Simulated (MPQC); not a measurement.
# C4H8O (ethyl vinyl ether): Slater/6-31G(d,p) (Cartesian functions)

Aim: the energy difference between two shapes of C4H8O (ethyl vinyl ether) at Slater/6-31G** (Cartesian functions), from 2 runs. 

Program for the calculation: MPQC 2.3.1.

4 further runs of the same task are left out: 4 set aside as unsound or not needed.

### Step 1. The molecule

C4H8O: 13 atoms, total charge 0, spin state singlet. SMILES: `C=COCC`. The shape is that of a PBE0-D4/def2-TZVP optimisation. This is one conformer, not always the lowest.

Bond lengths: C1–C2 1.330 Å, C2–O3 1.343 Å, O3–C4 1.415 Å, C4–C5 1.506 Å, C1–H6 1.081 Å, C1–H7 1.081 Å, C2–H8 1.085 Å, C4–H9 1.098 Å, C4–H10 1.097 Å, C5–H11 1.091 Å, C5–H12 1.092 Å, C5–H13 1.092 Å. Some angles: C1–C2–O3 128.2°, C2–O3–C4 116.8°, O3–C4–C5 108.2°, C1–C2–H8 121.6°, O3–C2–H8 110.2°, C2–C1–H6 118.6°, C2–C1–H7 123.6°, O3–C4–H9 109.3°, O3–C4–H10 109.3°, C5–C4–H9 111.2°.

### Step 2. A single-point energy at Slater/6-31G(d,p) (Cartesian functions)

mol.in reads:

```
% C4H8O
checkpoint: no
memory: 1000000000
molecule: (bohr)
  C   -2.80416460  -0.03155843   3.11578043
  C   -1.53256789  -1.89067099   1.99914127
  O    0.15061117  -1.72475303   0.10658055
  C    0.65951442   0.72300922  -0.84225093
  C    2.58004308   0.48584859  -2.92813063
  H   -4.09711521  -0.50039948   4.62586058
  H   -2.61840452   1.93621339   2.59894034
  H   -1.76651598  -3.84653753   2.56870472
  H   -1.10284417   1.56752782  -1.53672528
  H    1.36627199   1.92015072   0.69655305
  H    4.32841769  -0.34903242  -2.22061717
  H    1.86100229  -0.70335606  -4.45238372
  H    3.01430214   2.34798471  -3.70367423
symmetry: c1
basis: 6-31G**
optimize: no
method: KS (xc = HFS grid = fine)
```

On the command line:

```sh
mpqc mol.in > mol.out
```

The log of the run:

```text
MPQC: Massively Parallel Quantum Chemistry
[...]
      CLSCF::init: total charge = 0
[...]
      nbasis = 33
[...]
      iter     1 energy = -227.2834533565 delta = 2.88942e-01
[...]
  Integrated electron density error = 0.000853966453
  iter     1 energy = -227.5294190264 delta = 7.00995e-02
  Integrated electron density error = -0.000026935825
  iter     2 energy = -227.7302992439 delta = 2.40034e-02
[...]
  Integrated electron density error = -0.000000618375
  iter     8 energy = -227.8674703715 delta = 7.51265e-05
  Integrated electron density error = -0.000000618151
  iter     9 energy = -227.8674710755 delta = 1.86911e-05
  Integrated electron density error = -0.000000617905
  iter    10 energy = -227.8674711381 delta = 6.29639e-06
  Integrated electron density error = -0.000000617969
  iter    11 energy = -227.8674711502 delta = 2.57785e-06
[...]
  LUMO is    21   A =   0.057312
  total scf energy = -227.8674711502
Value of the MolecularEnergy: -227.8674711502
[...]
        symmetry = c1
[...]
```

It took 28 s on 1 thread of Arm Neoverse V1, shared host; peak memory 0.5 GiB.

### Step 3. The distorted shape at the same level

input.in reads:

```
% C4H8O
checkpoint: no
molecule: (bohr)
  C     -2.76335029    -0.06139720     3.11546107
  C     -1.55837966    -1.86200762     2.03611187
  O      0.12853161    -1.65522434     0.11154675
  C      0.67493458     0.72019352    -0.89551286
  C      2.54308759     0.44376061    -2.86656902
  H     -4.03335207    -0.52676494     4.62518217
  H     -2.62804212     1.89726991     2.62247121
  H     -1.81295978    -3.86092212     2.53100846
  H     -1.10483783     1.53261135    -1.52610691
  H      1.34377102     1.91036571     0.73979943
  H      4.34497358    -0.38085729    -2.23994151
  H      1.89020234    -0.69665887    -4.53527845
  H      3.01048489     2.36088209    -3.76811200
optimize: no
method: RKS (xc = HFS grid = fine)
symmetry: c1
multiplicity: 1
basis: 6-31G**
memory: 1000000000
```

On the command line:

```sh
mpqc -o input.out input.in
```

The log of the run:

```text
MPQC: Massively Parallel Quantum Chemistry
[...]
      CLSCF::init: total charge = 0
[...]
      nbasis = 33
[...]
      iter     1 energy = -227.2695024626 delta = 2.89566e-01
[...]
  Integrated electron density error = 0.000576364172
  iter     1 energy = -227.5120088336 delta = 7.02398e-02
  Integrated electron density error = 0.000052253144
  iter     2 energy = -227.7093983083 delta = 2.54516e-02
[...]
  Integrated electron density error = 0.000000345088
  iter     8 energy = -227.8566776234 delta = 5.75123e-05
  Integrated electron density error = 0.000000345424
  iter     9 energy = -227.8566783255 delta = 1.68759e-05
  Integrated electron density error = 0.000000345449
  iter    10 energy = -227.8566783808 delta = 5.21565e-06
  Integrated electron density error = 0.000000345483
  iter    11 energy = -227.8566783832 delta = 1.24813e-06
[...]
  LUMO is    21   A =   0.064990
  total scf energy = -227.8566783832
Value of the MolecularEnergy: -227.8566783832
[...]
        symmetry = c1
[...]
```

It took 29 s on 1 thread of Arm Neoverse V1, shared host; peak memory 0.5 GiB.

### Step 4. Summary of results

At Slater/6-31G** (Cartesian functions):

```
                              quantity          value
             first shape: total energy  -227.86747 Eh
              first shape: HOMO energy       -3.91 eV
              first shape: LUMO energy        1.56 eV
            first shape: HOMO–LUMO gap        5.46 eV
         distorted shape: total energy  -227.85668 Eh
          distorted shape: HOMO energy       -3.99 eV
          distorted shape: LUMO energy        1.77 eV
        distorted shape: HOMO–LUMO gap        5.76 eV
energy change with the atoms displaced       0.294 eV
```

With the atoms displaced the energy rises by 0.29 eV (6.8 kcal/mol). The first shape isn't relaxed at this level, so the change isn't measured from a minimum.
